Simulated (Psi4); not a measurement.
CH$_{6}$Si, triplet, at the geometry of the source list (a higher spin typed on purpose: for a closed-shell molecule this is an excited state). Base run: TPSS/6-31G (Psi4 1.11).

Psi4 was given this input:
```
memory 2 GB

molecule {
0 3
  Si   -0.90600000    0.10350000   -0.02030000
  C     0.97630000   -0.11150000    0.02190000
  H    -1.47950000   -0.79850000   -1.02150000
  H    -1.23290000    1.48800000   -0.36840000
  H    -1.46450000   -0.21230000    1.29620000
  H     1.25200000   -1.13100000    0.27800000
  H     1.43280000    0.54590000    0.75700000
  H     1.42180000    0.11590000   -0.94280000
}

set basis 6-31g
set reference uks

energy('tpss')
print_variables()
```

The base run was repeated with changes; each row names its change, and settings that it needs were set with it.

| change | ΔE vs base (mEh) | SCF cycles | grid points | basis functions |
|---|---|---|---|---|
| base | 0.000 | 12 | 173632 | 34 |
| d_convergence = 1e-10 | 0.000 | 19 | 173632 | 34 |
| dft_nuclear_scheme = becke | -0.006 | 12 | 172286 | 34 |
| cholesky_tolerance = 1e-3 (with scf_type cd) | -1.628 | 13 | 173632 | 34 |
| e_convergence = 1e-10 | 0.000 | 14 | 173632 | 34 |
| diis_max_vecs = 3 | 0.000 | 16 | 173632 | 34 |
| scf_type = disk_df | 0.000 | 12 | 173632 | 34 |
| scf_initial_accelerator = ediis | 0.000 | 12 | 173632 | 34 |
| dft_spherical_points = 974 | -0.008 | 12 | 559192 | 34 |
| d_convergence = 1e-8 | 0.000 | 15 | 173632 | 34 |
| dft_radial_points = 35 | 0.140 | 12 | 82440 | 34 |
| guess = huckel | 0.000 | 15 | 173632 | 34 |
| dft_nuclear_scheme = stratmann | -0.008 | 13 | 160840 | 34 |

Open shells are given as the SCF converged; they aren't shown to be the lowest states, and a large step between rows can be another state.
